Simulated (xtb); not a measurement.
C$_{3}$H$_{7}$, charge -1, quintet, at a GFN2-xTB geometry of the parent state (a higher spin typed on purpose: for a closed-shell molecule this is an excited state); GFN2-xTB in xtb.

Input for xtb:
```
$ xtb mol.xyz --gfn 2 --chrg -1 --uhf 4 --json

# file mol.xyz
10

C      0.00186015     0.10449024     0.56640373
C     -0.00172720     1.41771511    -0.19203030
C      0.00006446    -1.22825686    -0.25191409
H     -0.88084995     0.06118922     1.22991746
H      0.88915671     0.06252487     1.22385812
H      0.00293214    -2.12288703     0.38856881
H      0.88547984     1.38891864    -0.89834554
H     -0.89370483     1.38757606    -0.89225478
H     -0.88482823    -1.27117245    -0.89022816
H      0.88062988    -1.26984023    -0.89627193
```

Output, abridged:

```
   ID    Z sym.   atoms
    1    6 C      1-3
    2    1 H      4-10

           -------------------------------------------------
          |                Calculation Setup                |
           -------------------------------------------------

           -------------------------------------------------
          |                 G F N 2 - x T B                 |
           -------------------------------------------------

          ...................................................
          :                      SETUP                      :
          :.................................................:
          :  # basis functions                  19          :
          :  # atomic orbitals                  19          :
          :  # shells                           13          :
          :  # electrons                        20          :
          :  max. iterations                   250          :
          :  Hamiltonian                  GFN2-xTB          :
          :  restarted?                      false          :
          :  GBSA solvation                  false          :
          :  PC potential                    false          :
          :  electronic temp.          300.0000000     K    :
          :  accuracy                    1.0000000          :
          :  -> integral cutoff          0.2500000E+02      :
          :  -> integral neglect         0.1000000E-07      :
          :  -> SCF convergence          0.1000000E-05 Eh   :
          :  -> wf. convergence          0.1000000E-03 e    :
          :  Broyden damping             0.4000000          :
          :  net charge                         -1          :
          :  unpaired electrons                  4          :
          ...................................................

 iter      E             dE          RMSdq      gap      omega  full diag
   1     -9.2230899 -0.922309E+01  0.431E+00    0.96       0.0  T
   2     -9.2855260 -0.624361E-01  0.202E+00    0.92       1.0  T
   3     -9.2868229 -0.129686E-02  0.119E+00    0.82       1.0  T
   4     -9.2614916  0.253313E-01  0.151E+00    0.92       1.0  T
   5     -9.2858386 -0.243470E-01  0.500E-01    0.85       1.0  T
   6     -9.2907953 -0.495673E-02  0.211E-01    0.84       1.0  T
   7     -9.2908163 -0.210202E-04  0.163E-01    0.84       1.0  T
   8     -9.2908415 -0.251844E-04  0.288E-02    0.84       1.1  T
   9     -9.2908466 -0.512554E-05  0.725E-03    0.84       4.4  T
  10     -9.2908466 -0.174541E-08  0.142E-03    0.84      22.2  T
  11     -9.2908466 -0.164463E-07  0.483E-04    0.84      65.5  T
  12     -9.2908466 -0.171502E-09  0.780E-05    0.84     405.4  T

   *** convergence criteria satisfied after 12 iterations ***

         :::::::::::::::::::::::::::::::::::::::::::::::::::::
         ::                     SUMMARY                     ::
         :::::::::::::::::::::::::::::::::::::::::::::::::::::
         :: total energy              -9.162586584159 Eh    ::
         :: gradient norm              0.588712634159 Eh/a0 ::
         :: HOMO-LUMO gap              0.840025149962 eV    ::
         ::.................................................::
         :: SCC energy                -9.290845515807 Eh    ::
         :: -> isotropic ES            0.123194280963 Eh    ::
         :: -> anisotropic ES          0.005066817145 Eh    ::
         :: -> anisotropic XC          0.001586644756 Eh    ::
         :: -> dispersion             -0.005390764396 Eh    ::
         :: repulsion energy           0.128258931648 Eh    ::
         :: add. restraining           0.000000000000 Eh    ::
         :: total charge              -1.000000000000 e     ::
         :::::::::::::::::::::::::::::::::::::::::::::::::::::

           -------------------------------------------------
          |                Property Printout                |
           -------------------------------------------------

    * Orbital Energies and Occupations

[...]
         5        2.0000           -0.2536318              -6.9017
         6        2.0000           -0.2317918              -6.3074
         7        2.0000           -0.2248852              -6.1194
         8        1.6877           -0.1987019              -5.4070
         9        1.3123           -0.1972022              -5.3661
        10        1.0000           -0.0982371              -2.6732
        11        1.0000            0.3066474               8.3443
        12        1.0000            0.3343197               9.0973 (HOMO)
        13                          0.3651900               9.9373 (LUMO)
        14                          0.3786452              10.3035
        15                          0.3906788              10.6309
        16                          0.4113511              11.1934
        17                          0.4247960              11.5593
        18                          0.4798077              13.0562
        19                          0.4880588              13.2808
      -------------------------------------------------------------
                  HL-Gap            0.0308704 Eh            0.8400 eV
             Fermi-level            0.0759014 Eh            2.0654 eV

     #   Z          covCN         q      C6AA      α(0)
     1   6 C        3.791    -0.106    22.535     6.760
     2   6 C        2.809    -0.148    31.795     9.238
     3   6 C        3.743    -0.132    23.110     6.858
     4   1 H        0.922    -0.058     4.284     3.237
     5   1 H        0.922    -0.058     4.284     3.237
     6   1 H        0.923    -0.109     5.887     3.795
     7   1 H        0.916    -0.133     6.879     4.102
     8   1 H        0.916    -0.133     6.879     4.102
     9   1 H        0.924    -0.062     4.395     3.278
    10   1 H        0.924    -0.062     4.395     3.278

 Mol. C6AA /au·bohr⁶  :        970.566582
 Mol. C8AA /au·bohr⁸  :      18808.799307
 Mol. α(0) /au        :         47.886731

Wiberg/Mayer (AO) data.
largest (>0.10) Wiberg bond orders for each atom

 ---------------------------------------------------------------------------
     #   Z sym  total        # sym  WBO       # sym  WBO       # sym  WBO
 ---------------------------------------------------------------------------
     1   6 C    3.364 --     2 C    1.081     3 C    0.697     5 H    0.668
                             4 H    0.668
     2   6 C    2.709 --     1 C    1.081     8 H    0.608     7 H    0.608
                             3 C    0.182
     3   6 C    3.656 --     9 H    0.897    10 H    0.897     6 H    0.884
                             1 C    0.697     2 C    0.182
     4   1 H    0.854 --     1 C    0.668
     5   1 H    0.854 --     1 C    0.668
     6   1 H    0.956 --     3 C    0.884
     7   1 H    0.833 --     2 C    0.608
     8   1 H    0.833 --     2 C    0.608
     9   1 H    0.967 --     3 C    0.897
    10   1 H    0.967 --     3 C    0.897
 ---------------------------------------------------------------------------

Topologies differ in total number of bonds
Writing topology from bond orders to xtbtopo.mol

molecular dipole:
                 x           y           z       tot (Debye)
 q only:        0.001      -0.089       0.315
   full:        0.001      -0.350       0.220       1.052
molecular quadrupole (traceless):
                xx          xy          yy          xz          yz          zz
 q only:        2.601       0.010      -4.385      -0.004       1.418       1.784
  q+dip:        2.919       0.011      -6.006      -0.000       1.212       3.087
   full:        2.724       0.011      -5.630      -0.000       1.452       2.906

           -------------------------------------------------
          | TOTAL ENERGY               -9.162586584159 Eh   |
          | GRADIENT NORM               0.588712634159 Eh/α |
          | HOMO-LUMO GAP               0.840025149962 eV   |
           -------------------------------------------------

normal termination of xtb
```
